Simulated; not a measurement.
Cost and result for the atomization energy of C4H9Cl, SMILES `CCC(C)Cl` (14 atoms, 13 bonds).

```xyz
14

C    -0.2988    1.6908   -0.9224
C    -0.0111    0.2135   -0.7364
C     0.0299   -0.2428    0.7081
C     0.4359   -1.6893    0.8616
Cl   -1.5857   -0.0054    1.4778
H    -0.2803    1.9602   -1.9803
H    -1.2802    1.9525   -0.5235
H     0.4463    2.3048   -0.4089
H     0.9660   -0.0311   -1.1706
H    -0.7497   -0.3917   -1.2721
H     0.6979    0.4029    1.2829
H     1.4393   -1.8342    0.4509
H    -0.2543   -2.3419    0.3229
H     0.4448   -1.9882    1.9100
```

Total charge 0; spin multiplicity 1. The structure was optimised at the PBE0-D4/def2-TZVP level. It is one conformer, not always the lowest. Program: an electronic-structure code. All runs use 4 threads of an Arm Neoverse V2 on a shared host. Times are those of one run each, without the atoms' runs, and a repeat can differ threefold. Electronic energies, without spin–orbit coupling; frozen cores. CCSD(T)/CBS adds CCSD(T) − MP2 in def2-TZVPP to the MP2 limit, and its time is that of the two runs behind it. T1 = 0.009. B3LYP takes the VWN-RPA correlation (the form of Gaussian; ORCA's B3LYP/G).

CCSD(T)/CBS is a level of theory with its own doubt, some kJ/mol a heavy atom from the limit and from the frozen cores, so smaller differences don't rank the functionals.

| level | functions | wall time | atomization (kcal/mol) | difference from CCSD(T)/CBS | per bond |
| --- | --- | --- | --- | --- | --- |
| revPBE-D4/def2-TZVPP | 292 | 2.2 s | 1280.3 | -3.8 | -0.3 |
| PBE0-D4/def2-TZVPP | 292 | 3.1 s | 1293.2 | 9.1 | 0.7 |
| PBE-D4/def2-TZVPP (with forces) | 292 | 3.3 s | 1306.6 | 22.5 | 1.7 |
| CAM-B3LYP-D4/def2-TZVPP | 292 | 3.7 s | 1287.9 | 3.8 | 0.3 |
| r2SCAN-D4/def2-TZVPP (with forces) | 292 | 4.9 s | 1287.1 | 3.0 | 0.2 |
| B3LYP-D4/def2-TZVPP (with forces) | 292 | 5.5 s | 1283.1 | -1.0 | -0.1 |
| r2SCANh-D4/def2-TZVPP | 292 | 5.5 s | 1282.7 | -1.4 | -0.1 |
| PBE-QIDH/def2-TZVPP | 292 | 6 s | 1284.0 | -0.1 | 0.0 |
| CCSD(T)/def2-SVP | 119 | 7 s | 1234.0 | -50.1 | -3.9 |
| ωB97X-V/def2-TZVPP | 292 | 8 s | 1285.4 | 1.3 | 0.1 |
| MP2/def2-QZVPP | 568 | 34 s | 1285.7 | 1.6 | 0.1 |
| CCSD(T)/def2-TZVPP | 292 | 4.3 min | 1256.6 | -27.5 | -2.1 |
| CCSD(T)/CBS(def2) | – | 4.8 min | 1284.1 | 0.0 | 0.0 |

From PBE to PBE0 (25 % exact exchange), in def2-TZVPP and without D4, the atomization energy moves by −12.4 kcal/mol: exact exchange takes away binding that semilocal exchange gives to molecules. At CCSD(T), def2-SVP lies −50.1 kcal/mol from the extrapolated value and def2-TZVPP −27.5 kcal/mol: correlation converges slowly with the basis, and small sets miss more of it in the bonded molecule than in its fragments. In def2-TZVPP, CCSD(T) changes the Hartree–Fock value by +285.4 kcal/mol (the triples alone add +15.6 kcal/mol) and MP2 changes it by +298.4 kcal/mol; breaking electron pairs costs correlation energy, which Hartree–Fock lacks.
